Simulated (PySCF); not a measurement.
C4H9, doublet, at a GFN2-xTB geometry. Base run: PySCF with HF/3-21G.

Geometry (Å):
```xyz
13

C      0.6373     1.8701    -0.0139
C      0.7201     0.4026    -0.0071
C     -0.6810    -0.2597     0.0061
C     -0.5788    -1.7783     0.0131
H     -1.5708    -2.2248     0.0223
H      0.5218     2.4131     0.9041
H      0.5088     2.4038    -0.9357
H     -0.0394    -2.1220     0.8931
H     -0.0519    -2.1309    -0.8710
H      1.2457     0.0471    -0.8976
H      1.2583     0.0561     0.8793
H     -1.2355     0.0704    -0.8742
H     -1.2230     0.0793     0.8908
```
Charge 0, spin multiplicity 2.
Orbitals are unrestricted.
All else is at PySCF's defaults.
Base energy -155.80069 Eh.

The base run was repeated with changes; each row names its change, and settings that it needs were set with it.

```tsv
change	ΔE vs base (eV)	<S^2>	SCF cycles	outcome
base	0.00	0.763	12	converged
charge = 1; multiplicity = 1	7.70	0.000	10	converged
charge = 1; multiplicity = 3	11.74	2.026	20	converged
charge = 0; multiplicity = 4	12.64	3.771	19	converged
charge = 2; multiplicity = 2	24.51	0.762	19	converged
charge = 1; multiplicity = 3; reference = restricted open-shell	-	-	50	not converged
charge = 0; multiplicity = 6	-	-	50	not converged
charge = -1; multiplicity = 1	3.01	0.000	10	converged
charge = 0; multiplicity = 6; reference = restricted open-shell	-	-	50	not converged
reference = restricted open-shell	0.10	0.750	9	converged
```

Open shells are given as the SCF converged; they aren't shown to be the lowest states, and a large step between rows can be another state.

All states are at the same geometry, so the differences are vertical. Another spin state of an ion may lie lower. Anions depend strongly on diffuse functions, and one that lies above the neutral species isn't bound at this level. A row whose <S^2> is well above S(S+1) is a mixture of spin states.
